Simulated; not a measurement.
1T (CdI2-type) ZrSe₂, treated with r²SCAN+rVV10 (PAW).

Run with plane-wave cutoff 600 eV, 12×12×6 k mesh (along the axes of the cell as run), finite displacements, scalar-relativistic PAW data made under PBE.

Computed at the level's own relaxed cell.

Harmonic phonon frequencies (cm⁻¹; i marks an imaginary mode; at Γ without the LO shift):

| q point | frequencies |
|---|---|
| Γ | 0 0 0 116 116 149 149 195 251 |
| M | 67 95 118 136 144 168 174 192 259 |
| A | 25 25 47 119 119 147 147 190 265 |

No imaginary mode appears at these points.
